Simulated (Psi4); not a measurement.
# HNO2 (nitrous acid) at HSE06/def2-TZVP

Aim: the vertical singlet–triplet gap of HNO2 (nitrous acid) at HSE06/def2-TZVP, from 2 runs. 

The results are computed with Psi4 1.11.

## Step 1: Starting point

HNO2: 4 atoms, total charge 0, spin state singlet. As SMILES, `O=NO`. The shape is that of a PBE0-D4/def2-TZVP optimisation.

Bond lengths: O1–N2 1.162 Å, N2–O3 1.397 Å, O3–H4 0.967 Å. Angles: O1–N2–O3 111.2°, N2–O3–H4 102.9°.

## Step 2: Energy and forces at HSE06/def2-TZVP

calc.py

```python
import psi4

psi4.set_memory(2200000000)
psi4.set_num_threads(1)
psi4.core.set_output_file('psi4.out', False)

m = psi4.geometry("""
O
N 1 1.161832
O 2 1.397344 1 111.21317
H 3 0.966964 2 102.94714 1 -179.99954
symmetry c1
no_reorient
no_com
""")

options = {'puream': True, 'e_convergence': 1e-09, 'd_convergence': 1e-08, 'scf_type': 'pk', 'dft_radial_points': 99, 'dft_spherical_points': 590}
psi4.set_options(options)

energy_value, wavefunction = psi4.gradient('hse06/def2-TZVP', molecule=m, return_wfn=True)
psi4.oeprop(wavefunction, 'QUADRUPOLE', 'DIPOLE', 'LOWDIN_CHARGES', title='HSE06')
print('gradient / Eh bohr^-1')
print(energy_value.np.round(6))
print(f'energy = {wavefunction.energy():.10f} Eh')
```

Launch:

```bash
$ python calc.py
```

psi4.out:

```text
[...]
  Running in c1 symmetry.
[...]
  Nuclear repulsion =   70.553842733115431
[...]
  Multiplicity = 1
[...]
  Nalpha       = 12
  Nbeta        = 12
[...]
    Number of basis functions: 99
[...]
   @RKS iter   1:  -205.48480002284822   -2.49556e-01   5.90069e-03 ADIIS/DIIS
[...]
   @RKS iter  11:  -205.59592317115209   -2.62332e-11   2.46523e-09 DIIS
[...]
    Orbital Energies [Eh]
    ---------------------
    Doubly Occupied:
       1A    -19.273424     2A    -19.267575     3A    -14.555560
       4A     -1.259703     5A     -1.084856     6A     -0.700410
       7A     -0.582070     8A     -0.521880     9A     -0.520310
      10A     -0.425393    11A     -0.361262    12A     -0.283432
[...]
  @RKS Final Energy:  -205.59592317115209
   => Energetics <=
    Nuclear Repulsion Energy =             70.5538427331154310
    One-Electron Energy =                -421.1684233905314159
    Two-Electron Energy =                 163.7214170141082548
    DFT Exchange-Correlation Energy =     -18.7027595278443286
    Empirical Dispersion Energy =           0.0000000000000000
    VV10 Nonlocal Energy =                  0.0000000000000000
    Total Energy =                       -205.5959231711520943
[...]
  -Total Gradient:
     Atom            X                  Y                   Z
    ------   -----------------  -----------------  -----------------
       1       -0.000000146775    -0.000213950117    -0.000381423229
       2        0.000000184143    -0.000341369515     0.000917563064
       3        0.000000153965     0.000366051372    -0.000494765028
       4       -0.000000171347     0.000184132526    -0.000028751460
[...]
 Multipole Moments:
 ------------------------------------------------------------------------------------
     Multipole            Electronic (a.u.)      Nuclear  (a.u.)        Total (a.u.)
 ------------------------------------------------------------------------------------
 L = 1.  Multiply by 2.5417464519 to convert [e a0] to [Debye]
 Dipole X            :          0.0000020           -0.0000069           -0.0000050
 Dipole Y            :          0.5924646           -0.6550151           -0.0625505
 Dipole Z            :         -0.6836605            1.5491681            0.8655076
 Magnitude           :                                                    0.8677650
 L = 2.  Multiply by 1.3450342976 to convert [e a0^2] to [Debye ang]
 Quadrupole XX       :        -11.8783644            0.0000000          -11.8783644
 Quadrupole XY       :         -0.0000115            0.0000186            0.0000071
[...]
```

On the terminal:

```text
gradient / Eh bohr^-1
[[-0.00e+00 -2.14e-04 -3.81e-04]
 [ 0.00e+00 -3.41e-04  9.18e-04]
 [ 0.00e+00  3.66e-04 -4.95e-04]
 [-0.00e+00  1.84e-04 -2.90e-05]]
energy = -205.5959231712 Eh
```

Wall time 42 s (1 thread of Intel Xeon Platinum 8259CL at 2.50GHz (Skylake/Cascade Lake), shared host); peak memory 1 GiB.

## Step 3: The triplet at the same level

calc.inp

```
memory 2.2 GB

molecule {
  0 3
  O      0.413650     0.047230     1.437260
  N      0.320150    -0.419400     0.377370
  O     -0.362650     0.434660    -0.492650
  H     -0.371140    -0.062490    -1.321980
  symmetry c1
  no_reorient
  no_com
}

set globals {
  basis                def2-TZVP
  reference            uks
  puream               true
  e_convergence        1e-09
  d_convergence        1e-08
  scf_type             pk
  dft_radial_points    99
  dft_spherical_points 590
  maxiter              100
}

E, wfn = gradient('hse06', return_wfn=True)
oeprop(wfn, 'DIPOLE', 'WIBERG_LOWDIN_INDICES', 'MAYER_INDICES')
```

Launch:

```bash
$ psi4 calc.inp calc.out -n 1
```

calc.out:

```text
[...]
  Running in c1 symmetry.
[...]
  Nuclear repulsion =   70.553867106049779
[...]
  Multiplicity = 3
[...]
  Nalpha       = 13
  Nbeta        = 11
[...]
    Number of basis functions: 99
[...]
   @UKS iter   1:  -205.42306718711470   -1.87821e-01   4.98732e-03 DIIS/ADIIS
[...]
   @UKS iter  13:  -205.50820888662781   -7.42943e-11   6.28100e-09 DIIS
[...]
   @S^2 Observed:                2.009787944E+00
[...]
    Orbital Energies [Eh]
    ---------------------
    Alpha Occupied:
       1A    -19.286635     2A    -19.283504     3A    -14.507988
       4A     -1.266246     5A     -1.099713     6A     -0.720049
       7A     -0.602505     8A     -0.545224     9A     -0.536726
      10A     -0.447074    11A     -0.385044    12A     -0.329407
      13A     -0.189947
    Alpha Virtual:
      14A      0.015870    15A      0.109517    16A      0.199498
      17A      0.281059    18A      0.310168    19A      0.324519
      20A      0.353907    21A      0.405061    22A      0.416751
      23A      0.446002    24A      0.473009    25A      0.493746
[...]
  @UKS Final Energy:  -205.50820888662781
   => Energetics <=
    Nuclear Repulsion Energy =             70.5538671060497791
    One-Electron Energy =                -421.2121203149156941
    Two-Electron Energy =                 163.8868810993315606
    DFT Exchange-Correlation Energy =     -18.7368367770934583
    Empirical Dispersion Energy =           0.0000000000000000
    VV10 Nonlocal Energy =                  0.0000000000000000
    Total Energy =                       -205.5082088866278127
[...]
  -Total Gradient:
     Atom            X                  Y                   Z
    ------   -----------------  -----------------  -----------------
       1       -0.018842642714    -0.020178050877    -0.094530353736
       2        0.011279867573     0.018623020499     0.067137883133
       3        0.006349910895     0.003596917435     0.026692885186
       4        0.001208020546    -0.002039585338     0.000687358069
[...]
 Multipole Moments:
 ------------------------------------------------------------------------------------
     Multipole            Electronic (a.u.)      Nuclear  (a.u.)        Total (a.u.)
 ------------------------------------------------------------------------------------
 L = 1.  Multiply by 2.5417464519 to convert [e a0] to [Debye]
 Dipole X            :         -4.4282501            4.3046260           -0.1236240
 Dipole Y            :         -1.9026770            1.6191740           -0.2835030
 Dipole Z            :        -17.6379231           16.7741351           -0.8637881
 Magnitude           :                                                    0.9174893
[...]
```

Run time: 55 s. Hardware: 1 thread of Intel Xeon Platinum 8259CL at 2.50GHz (Skylake/Cascade Lake), shared host; peak memory 1 GiB.

## Step 4: Summary of results

At HSE06/def2-TZVP:

| quantity | value |
| --- | --- |
| singlet: total energy | -205.59592 Eh |
| singlet: dipole moment | 2.21 D |
| singlet: HOMO energy | -7.71 eV |
| singlet: LUMO energy | -2.50 eV |
| singlet: HOMO–LUMO gap | 5.21 eV |
| singlet: largest force on an atom | 0.050 eV/Å |
| triplet: total energy | -205.50821 Eh |
| triplet: dipole moment | 2.33 D |
| triplet: HOMO energy (highest over α and β) | -5.17 eV |
| triplet: LUMO energy (lowest over α and β) | -4.76 eV |
| triplet: ⟨S²⟩ | 2.010 |
| triplet: largest force on an atom | 5.064 eV/Å |
| vertical energy of the triplet above the singlet | 2.387 eV |

**Reading.** At this shape the triplet lies 2.39 eV (55 kcal/mol) above the singlet.
